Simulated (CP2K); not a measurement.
**BH2F (SMILES BF): PBE0/TZV2P-MOLOPT-PBE0-GTH (core potential)**

What is the vertical ionisation energy of BH2F at PBE0/TZV2P-MOLOPT-PBE0-GTH (core potential)? 

The calculation is run with CP2K 2026.2.

### 1 The structure to begin with

The species is BH2F (4 atoms), meant as a singlet with charge 0. As SMILES, `BF`. Geometry: relaxed at PBE0-D4/def2-TZVP.

Bond lengths: B1–F2 1.317 Å, B1–H3 1.197 Å, B1–H4 1.198 Å. Angles: F2–B1–H3 117.8°, F2–B1–H4 117.8°, H3–B1–H4 124.4°.

### 2 The energy at PBE0/TZV2P-MOLOPT-PBE0-GTH (core potential)

mol.inp

```
&GLOBAL
  PROJECT_NAME mol
  RUN_TYPE ENERGY
  PRINT_LEVEL MEDIUM
&END GLOBAL
&FORCE_EVAL
  METHOD QS
  &DFT
    BASIS_SET_FILE_NAME BASIS_MOLOPT_UZH
    BASIS_SET_FILE_NAME BASIS_ADMM_UZH
    POTENTIAL_FILE_NAME POTENTIAL_UZH
    &QS
      METHOD GPW
      EPS_DEFAULT 1.0E-10
    &END QS
    &MGRID
      CUTOFF 400
      REL_CUTOFF 50
      NGRIDS 4
    &END MGRID
    &POISSON
      PERIODIC NONE
      POISSON_SOLVER MULTIPOLE
    &END POISSON
    &SCF
      SCF_GUESS ATOMIC
      EPS_SCF 1.0E-06
      MAX_SCF 150
      ADDED_MOS 3
      &DIAGONALIZATION
        ALGORITHM STANDARD
      &END DIAGONALIZATION
      &MIXING
        METHOD DIRECT_P_MIXING
        ALPHA 0.4
      &END MIXING
    &END SCF
    &XC
      &XC_FUNCTIONAL
        &PBE
          SCALE_X 0.75
          SCALE_C 1.0
        &END PBE
      &END XC_FUNCTIONAL
      &HF
        FRACTION 0.25
        &SCREENING
          EPS_SCHWARZ 1.0E-09
        &END SCREENING
        &MEMORY
          MAX_MEMORY 1050
        &END MEMORY
      &END HF
    &END XC
    &AUXILIARY_DENSITY_MATRIX_METHOD
      ADMM_TYPE ADMMS
      EXCH_CORRECTION_FUNC PBEX
    &END AUXILIARY_DENSITY_MATRIX_METHOD
    &PRINT
      &MOMENTS
        PERIODIC F
        REFERENCE COM
        MAX_MOMENT 1
      &END MOMENTS
      &MO ON
        ENERGIES T
        OCCUPATION_NUMBERS T
        NDIGITS 6
        &EACH
          QS_SCF 0
        &END EACH
        ADD_LAST NUMERIC
      &END MO
      &HIRSHFELD OFF
      &END HIRSHFELD
    &END PRINT
  &END DFT
  &SUBSYS
    &CELL
      ABC 9.1 8.5 8.5
      PERIODIC NONE
    &END CELL
    &COORD
      B      4.498350     4.125750     4.307050
      F      5.586850     3.833050     4.987750
      H      3.513150     3.480650     4.524050
      H      4.559850     5.019350     3.512250
    &END COORD
    &KIND B
      BASIS_SET ORB TZV2P-MOLOPT-PBE0-GTH-q3
      BASIS_SET AUX_FIT admm-tzp-q3
      POTENTIAL GTH-PBE0-q3
    &END KIND
    &KIND F
      BASIS_SET ORB TZV2P-MOLOPT-PBE0-GTH-q7
      BASIS_SET AUX_FIT admm-tzp-q7
      POTENTIAL GTH-PBE0-q7
    &END KIND
    &KIND H
      BASIS_SET ORB TZV2P-MOLOPT-PBE0-GTH-q1
      BASIS_SET AUX_FIT admm-tzp-q1
      POTENTIAL GTH-PBE0-q1
    &END KIND
  &END SUBSYS
&END FORCE_EVAL
```

Started as:

```
$ OMP_NUM_THREADS=1 cp2k.psmp -i mol.inp -o mol.out
```

The log of the run:

```text
CP2K| version string:                                       CP2K version 2026.2
[...]
 GLOBAL| Method name                                                        CP2K
[...]
 GLOBAL| Run type                                                         ENERGY
[...]
 DFT| Spin restricted Kohn-Sham (RKS) calculation                            RKS
 DFT| Multiplicity                                                             1
[...]
 DFT| Charge                                                                   0
[...]
 FUNCTIONAL| PBE:
 QS| Method:                                                                 GPW
[...]
 QS| Density cutoff [a.u.]:                                                200.0
[...]
 QS| Relative density cutoff [a.u.]:                                        25.0
[...]
                             - Atoms:                                          4
[...]
                             - Spherical basis functions:                     86
[...]
 Number of electrons:                                                         12
[...]
     1 P_Mix/Diag. 0.40E+00    1.8     2.01798539       -26.3754629102 -2.64E+01
[...]
    15 DIIS/Diag.  0.40E-06    1.3     0.00000034       -28.2327556810 -8.14E-12
  *** SCF run converged in    15 steps ***
[...]
  Overlap energy of the core charge distribution:               0.00000152808135
  Self energy of the core charge distribution:                -74.73875014632347
  Core Hamiltonian energy:                                     21.20055924737868
  Hartree energy:                                              31.70866623586819
  Exchange-correlation energy:                                 -4.91449921311273
  Hartree-Fock Exchange energy:                                -1.48873333293342
  Total energy:                                               -28.23275568104140
[...]
                     Mulliken Population Analysis
 #  Atom  Element  Kind  Atomic population                           Net charge
       1     B        1          2.662183                              0.337817
       2     F        2          7.282041                             -0.282041
       3     H        3          1.027818                             -0.027818
       4     H        3          1.027959                             -0.027959
 # Total charge                             12.000000                 -0.000000
[...]
  Dipole moment [Debye]
    X= -0.6422018E+00 Y=  0.1731789E+00 Z= -0.4025304E+00  Total=      0.7774605
 ENERGY| Total FORCE_EVAL ( QS ) energy [hartree]            -28.232755681041400
[...]
```

It took 21 s on 1 thread of Arm Neoverse V2, shared host; peak memory 0.71 GiB.

### 3 The doublet cation, same level

molecule.xyz

```xyz
4

B     -0.027300    -0.004000    -0.030800
F      1.061200    -0.296700     0.649900
H     -1.012500    -0.649100     0.186200
H      0.034200     0.889600    -0.825600
```

run.inp

```
&global
   project_name run
   run_type ENERGY
   print_level MEDIUM
&end global

&force_eval
   method Quickstep
   &dft
      basis_set_file_name BASIS_MOLOPT_UZH
      basis_set_file_name BASIS_ADMM_UZH
      potential_file_name POTENTIAL_UZH
      charge 1
      multiplicity 2
      uks T
      &qs
         method GPW
         eps_default 1.0E-10
      &end qs
      &mgrid
         cutoff 400
         rel_cutoff 50
         ngrids 4
      &end mgrid
      &poisson
         periodic NONE
         poisson_solver MULTIPOLE
      &end poisson
      # SCF settings
      &scf
         scf_guess ATOMIC
         eps_scf 1.0E-06
         max_scf 40
         &ot
            minimizer DIIS
            preconditioner FULL_SINGLE_INVERSE
         &end ot
         &outer_scf
            eps_scf 1.0E-06
            max_scf 5
         &end outer_scf
      &end scf
      # functional
      &xc
         &xc_functional
            &pbe
               scale_x 0.75
               scale_c 1.0
            &end pbe
         &end xc_functional
         &hf
            fraction 0.25
            &screening
               eps_schwarz 1.0E-09
            &end screening
            &memory
               max_memory 1050
            &end memory
         &end hf
      &end xc
      &auxiliary_density_matrix_method
         admm_type ADMMS
         exch_correction_func PBEX
      &end auxiliary_density_matrix_method
      &print
         &moments
            periodic F
            reference COM
            max_moment 1
         &end moments
         &mo_cubes
            nlumo 5
            nhomo -1
            write_cube F
         &end mo_cubes
         &hirshfeld OFF
         &end hirshfeld
      &end print
   &end dft
   &subsys
      # vacuum box
      &cell
         abc 9.1 8.5 8.5
         periodic NONE
      &end cell
      &topology
         coord_file_name molecule.xyz
         coord_file_format XYZ
         &center_coordinates
         &end center_coordinates
      &end topology
      &kind B
         basis_set ORB TZV2P-MOLOPT-PBE0-GTH-q3
         basis_set AUX_FIT admm-tzp-q3
         potential GTH-PBE0-q3
      &end kind
      &kind F
         basis_set ORB TZV2P-MOLOPT-PBE0-GTH-q7
         basis_set AUX_FIT admm-tzp-q7
         potential GTH-PBE0-q7
      &end kind
      &kind H
         basis_set ORB TZV2P-MOLOPT-PBE0-GTH-q1
         basis_set AUX_FIT admm-tzp-q1
         potential GTH-PBE0-q1
      &end kind
   &end subsys
&end force_eval
```

Started as:

```
$ OMP_NUM_THREADS=1 cp2k.psmp -i run.inp -o run.out
```

The log of the run:

```text
CP2K| version string:                                       CP2K version 2026.2
[...]
 GLOBAL| Method name                                                        CP2K
[...]
 GLOBAL| Run type                                                         ENERGY
[...]
 DFT| Spin unrestricted (spin-polarized) Kohn-Sham calculation               UKS
 DFT| Multiplicity                                                             2
[...]
 DFT| Charge                                                                   1
[...]
 FUNCTIONAL| PBE:
 QS| Method:                                                                 GPW
[...]
 QS| Density cutoff [a.u.]:                                                200.0
[...]
 QS| Relative density cutoff [a.u.]:                                        25.0
[...]
                             - Atoms:                                          4
[...]
                             - Spherical basis functions:                     86
[...]
 Number of electrons:                                                          6
[...]
     1 OT DIIS     0.80E-01    3.8     0.10423701       -26.1977925192 -2.62E+01
[...]
    18 OT DIIS     0.80E-01    3.3     0.00000077       -27.7776521005 -2.10E-10
  *** SCF run converged in    18 steps ***
[...]
  Overlap energy of the core charge distribution:               0.00000152808135
  Self energy of the core charge distribution:                -74.73875014632347
  Core Hamiltonian energy:                                     20.68203204104226
  Hartree energy:                                              32.28987221827279
  Exchange-correlation energy:                                 -4.61943754387151
  Hartree-Fock Exchange energy:                                -1.39137019774658
  Total energy:                                               -27.77765210054515
[...]
                     Mulliken Population Analysis
 #  Atom  Element  Kind  Atomic population (alpha,beta) Net charge  Spin moment
       1     B        1         1.325753     1.116125     0.558123     0.209628
       2     F        2         3.637700     3.364240    -0.001940     0.273460
       3     H        3         0.518165     0.259757     0.222078     0.258408
       4     H        3         0.518382     0.259878     0.221740     0.258504
 # Total charge and spin        6.000000     5.000000     1.000000     1.000000
[...]
  Dipole moment [Debye]
    X= -0.3536681E+01 Y=  0.9532884E+00 Z= -0.2214301E+01  Total=      4.2801866
[...]
 HOMO - LUMO gap [eV] :    6.003487
 ENERGY| Total FORCE_EVAL ( QS ) energy [hartree]            -27.777652100545147
[...]
```

Wall time 3.3 min (1 thread of Arm Neoverse V2, shared host); peak memory 0.94 GiB.

### 4 Summary of results

Level: PBE0/TZV2P-MOLOPT-PBE0-GTH (core potential).

| quantity | value |
| --- | --- |
| singlet BH2F: total energy | -28.23276 Eh |
| singlet BH2F: dipole moment | 0.78 D |
| singlet BH2F: HOMO energy | -9.33 eV |
| singlet BH2F: LUMO energy | -1.13 eV |
| singlet BH2F: HOMO–LUMO gap | 8.20 eV |
| doublet cation: total energy | -27.77765 Eh |
| doublet cation: HOMO energy (highest over α and β) | -19.85 eV |
| doublet cation: LUMO energy (lowest over α and β) | -15.43 eV |
| doublet cation: ⟨S²⟩ | 0.758 |
| vertical ionisation energy (to the doublet cation) | 12.384 eV |

What this shows: Removing an electron at fixed nuclei costs 12.38 eV (286 kcal/mol). The negative HOMO energy of the first species, 9.33 eV, lies 3.05 eV below that difference.
